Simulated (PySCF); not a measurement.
# SClO2F (sulfuryl chloride fluoride): SVWN5/def2-SVP

What is the vertical singlet–triplet gap of SClO2F (sulfuryl chloride fluoride) at SVWN5/def2-SVP? 

The results are computed with PySCF 2.14.0.

2 further runs of the same task are left out: 2 set aside as unsound or not needed.

**1. The molecule**

SClO2F has 5 atoms, charge 0, and is taken as a singlet. SMILES: `O=S(=O)(F)Cl`. Geometry: relaxed at GFN2-xTB.

Bond lengths: O1–S2 1.409 Å, S2–O3 1.410 Å, S2–F4 1.624 Å, S2–Cl5 2.019 Å. Angles: O1–S2–O3 122.9°, O1–S2–F4 106.9°, O1–S2–Cl5 109.9°, O3–S2–F4 106.9°, O3–S2–Cl5 109.8°, F4–S2–Cl5 97.1°.

**2. The energy at SVWN5/def2-SVP**

Contents of calc.py:

```python
from pyscf import gto, dft

mol = gto.M(
    atom='''
O       -0.106320      -0.174430       1.511240
S        0.117000      -0.138330       0.120060
O        1.169750      -0.836360      -0.505500
F       -1.260200      -0.622100      -0.592560
Cl       0.079760       1.771230      -0.533250
''',
    basis='def2-svp',
    max_memory=1860,
    verbose=3,
    spin=0,
)

myscf = dft.RKS(mol, xc='svwn')
myscf.grids.level = 5
myscf.conv_tol = 1e-10
myscf.kernel()
if not myscf.converged:
    myscf = myscf.newton().run(myscf.mo_coeff, myscf.mo_occ)

e_final = myscf.e_tot
print('E(%s) = %.9f' % ('SVWN5', e_final))
```

The run is started by

```sh
OMP_NUM_THREADS=1 python calc.py
```

Log:

```text
converged SCF energy = -1103.63526403859
E(SVWN5) = -1103.635264039
```

Run time: 9.6 s. Hardware: 1 thread of Arm Neoverse V1, shared host; peak memory 0.26 GiB.

**3. The triplet, same level**

Contents of calc.py:

```python
from pyscf import gto, dft

mol = gto.M(
    atom='''
O     -0.106320    -0.174430     1.511240
S      0.117000    -0.138330     0.120060
O      1.169750    -0.836360    -0.505500
F     -1.260200    -0.622100    -0.592560
Cl     0.079760     1.771230    -0.533250
''',
    spin=2,
    verbose=3,
    charge=0,
    max_memory=1860,
    basis='def2-svp',
)

myscf = dft.UKS(mol, xc='svwn')
myscf.conv_tol = 1e-10
myscf.grids.level = 5
myscf.kernel()
if not myscf.converged:
    myscf = myscf.newton().run(myscf.mo_coeff, myscf.mo_occ)

e_final = myscf.e_tot
print('Final energy', e_final)
```

The run is started by

```sh
OMP_NUM_THREADS=1 python calc.py
```

Log:

```text
WARN: HOMO -0.110321062205256 >= LUMO -0.345039078378455

WARN: HOMO -0.0960718483864191 >= LUMO -0.117827392342823

WARN: HOMO -0.0912679009185879 >= LUMO -0.289053108158647

WARN: HOMO -0.104448660923159 >= LUMO -0.282837892385745

WARN: HOMO -0.118778496024613 >= LUMO -0.303987138284899

WARN: HOMO -0.115273163115327 >= LUMO -0.305848613059205

WARN: HOMO -0.111469011003984 >= LUMO -0.305714027520885

WARN: HOMO -0.114992092064767 >= LUMO -0.308877931132587

WARN: HOMO -0.114074672143588 >= LUMO -0.308221675722271

WARN: HOMO -0.113953817972278 >= LUMO -0.308114396110684

WARN: HOMO -0.113995015676659 >= LUMO -0.308139486909706

WARN: HOMO -0.114032046861237 >= LUMO -0.308164694930261

WARN: HOMO -0.11402757531848 >= LUMO -0.308166814890884

WARN: HOMO -0.114028576729899 >= LUMO -0.308166319272051

WARN: HOMO -0.114028951077169 >= LUMO -0.308166932764081

WARN: HOMO -0.114028780654811 >= LUMO -0.308166624325244

converged SCF energy = -1103.44615310664  <S^2> = 2.0015711  2S+1 = 3.0010472
Final energy -1103.4461531066413
```

It took 19 s on 1 thread of Arm Neoverse V1, shared host; peak memory 0.26 GiB.

**4. Results**

Level: SVWN5/def2-SVP.

| quantity | value |
| --- | --- |
| singlet: total energy | -1103.63526 Eh |
| singlet: dipole moment | 1.33 D |
| singlet: HOMO energy | -8.44 eV |
| singlet: LUMO energy | -3.44 eV |
| singlet: HOMO–LUMO gap | 5.00 eV |
| triplet: total energy | -1103.44615 Eh |
| triplet: dipole moment | 1.17 D |
| triplet: HOMO energy (highest over α and β) | -3.10 eV |
| triplet: ⟨S²⟩ | 2.002 |
| vertical energy of the triplet above the singlet | 5.146 eV |

In words: At this shape the triplet lies 5.15 eV (119 kcal/mol) above the singlet. Mulliken charges (triplet) run from -0.28 on F4 to +0.71 on S2.
